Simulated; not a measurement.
Input file for the program: R-wB97M-V/def2-TZVPPD on NH3 (SMILES N) with ghost functions, monomers drawn apart or pushed together. Files ending in .json are basis or fitting sets from the Basis Set Exchange.

Input:
```yaml
crystal:
  periodic: [false, false, false]
  atoms:
    - {symbol: N, position_ang: [-0.07366658, -0.27408686, 3.74694843]}
    - {symbol: H, position_ang: [-0.12392072, 0.70933281, 4.00095450]}
    - {symbol: H, position_ang: [0.83354247, -0.62973739, 4.03781457]}
    - {symbol: H, position_ang: [-0.79798581, -0.77810808, 4.25052914]}
basis:
  gaussian:
    orbitals: def2-TZVPPD.json
    ghost_atoms:
      - {symbol: B, position_ang: [-0.12648168, -0.37308079, 1.43733706]}
      - {symbol: F, position_ang: [0.93690420, 0.37918232, 0.92206819]}
      - {symbol: H, position_ang: [-1.22100995, 0.09350058, 1.20949699]}
      - {symbol: H, position_ang: [-0.02571032, -1.56617162, 1.25309006]}
hamiltonian:
  xc: {name: wB97M-V}
scf: {lower_state_search: off}
```

The head of its log:

```
WARN dft: RAYON_NUM_THREADS=1 ignored (pool sized by the plan → 1); use --threads N
Functional definition: wB97M-V
these checks for a lower state are left out or cut short: stability, starts, cluster_reference, orbital_swaps, neighbouring_geometries, increment
integrals: 0.10 GiB planned
793 factors; their error is unknown
integrals: 0.13 GiB planned
280 factors; integrals over basis functions are off by at most 3.7e-5 eV
mean field: 0.94 GiB planned
mean field evaluation 1: about -1535.2617 eV, gradient 4.4e1 eV
mean field evaluation 2: about -1535.4786 eV, gradient 4.3e1 eV
```

**Question.** Predict the final total energy.

**Answer.** -56.5531 hartree.
